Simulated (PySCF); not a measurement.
Geometries of 2 isomers of C4H5FO, from PBE0-D3(BJ)/def2-SVP geometry optimisation, gas phase in PySCF 2.14.0. One conformer each, no zero-point energy, no frequencies.

Question: Which is lower in electronic energy at this level?
A.
```xyz
11
angstrom
O      2.204    0.427    0.422
C      1.054    0.240    0.161
C     -0.130    1.159   -0.120
C     -1.040   -0.050    0.159
F     -2.003   -0.281   -0.779
C      0.169   -1.000    0.104
H     -0.229    2.070    0.488
H     -0.172    1.428   -1.188
H     -1.518   -0.014    1.151
H      0.231   -1.482   -0.886
H      0.302   -1.762    0.886
```
B.
```xyz
11
angstrom
C     -0.683   -0.874    0.966
C     -0.233    0.003    0.062
C     -1.044    1.183   -0.297
O     -0.692    2.012   -1.100
C      1.084   -0.129   -0.636
F      1.756   -1.246   -0.223
H     -1.655   -0.731    1.449
H     -0.092   -1.750    1.243
H     -2.026    1.260    0.236
H      0.924   -0.179   -1.728
H      1.701    0.765   -0.441
```

Answer: A. That is `O=C1CC(F)C1`, 6.1 kcal/mol below the other.

```json
{"SMILES": "O=C1CC(F)C1", "atoms numbered as above": "[O:1]=[C:2]1[CH2:3][CH:4]([F:5])[CH2:6]1", "E (Eh)": "-329.86914", "relative (kcal/mol)": "0.0", "relative (kJ/mol)": "0.0", "dipole (D)": "1.45"}
{"SMILES": "C=C(C=O)CF", "atoms numbered as above": "[CH2:1]=[C:2]([CH:3]=[O:4])[CH2:5][F:6]", "E (Eh)": "-329.85947", "relative (kcal/mol)": "6.1", "relative (kJ/mol)": "25.4", "dipole (D)": "1.94"}
```

As drawn, the lower has a four-membered ring, which the higher lacks; the higher has a C=C bond outside aromatic rings, which the lower lacks.

Time and hardware: of two timed runs behind this (PBE0-D3(BJ)/def2-SVP geometry optimisation; inputs of 11 atoms), the shorter needed 17 s of wall time and the longer 63 s, on one thread (processor not recorded).
